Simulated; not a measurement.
`O=CNCF` + `SS` → `FCSS` + `NC=O`  (substitution at a C–N bond)

Computed with an electronic-structure code on PBE0-D4/def2-TZVP structures; ΔE is electronic, products minus reactants. CCSD(T)/CBS adds triple-zeta CCSD(T) − MP2 to the extrapolated MP2 energy (def2 sets, frozen cores). This one scheme is used for every species. Functionals use def2-TZVPP. B3LYP here is the variant with VWN-RPA as its local correlation; programs differ in this. HSE06 is defined as in plane-wave codes. One conformer a species, not always the lowest.

| level | ΔE (kJ/mol) | difference from CCSD(T)/CBS |
| --- | --- | --- |
| BLYP-D4 | -11.7 | -5.7 |
| PBE0-D4 | -8.2 | -2.2 |
| B3LYP-D4 | -7.8 | -1.8 |
| r2SCANh-D4 | -9.0 | -3.0 |
| HSE06-D4 | -8.4 | -2.4 |
| CAM-B3LYP-D4 | -3.5 | 2.5 |
| ωB97X-V | -4.1 | 1.9 |
| B2PLYP | -5.8 | 0.2 |
| PBE-QIDH | -4.9 | 1.1 |
| revPBE | -12.8 | -6.8 |
| BLYP | -9.8 | -3.8 |
| LC-ωPBE | -4.0 | 2.0 |
| RPA@PBE/def2-TZVPP | 2.8 | 8.8 |
| MP2/def2-SVP | 10.7 | 16.7 |
| HF/def2-TZVPP | 5.7 | 11.7 |
| HF/def2-QZVPP | 5.6 | 11.6 |
| CCSD(T)/CBS | -6.0 | 0 |

Largest T1 diagnostic among the species: 0.016.

At CCSD(T), def2-SVP lies +21.2 kJ/mol from the extrapolated value and def2-TZVPP +4.7 kJ/mol. In def2-TZVPP, CCSD(T) changes the Hartree–Fock value by −7.0 kJ/mol (the triples alone add −2.2 kJ/mol) and MP2 changes it by −11.7 kJ/mol.

CCSD(T)/CBS has its own doubt, a few kJ/mol and more with outer-core shells, so smaller differences from it don't rank the levels.

Wall times of runs on species here (4 to 9 atoms): CCSD(T)/def2-SVP single point (4 runs), 0.2 to 5 s each; CAM-B3LYP-D4/def2-TZVPP single point (4 runs), 0.4 to 3.5 s each; PBE0-D4/def2-TZVP relaxation (4 runs), 1.9 to 81 s each; PBE0-D4/def2-TZVP vibrational analysis (4 runs), 7 s to 2 min each. They ran on 2 to 4 threads of various AMD EPYC and Arm Neoverse processors. The hosts were shared with other jobs. The program was a development build.
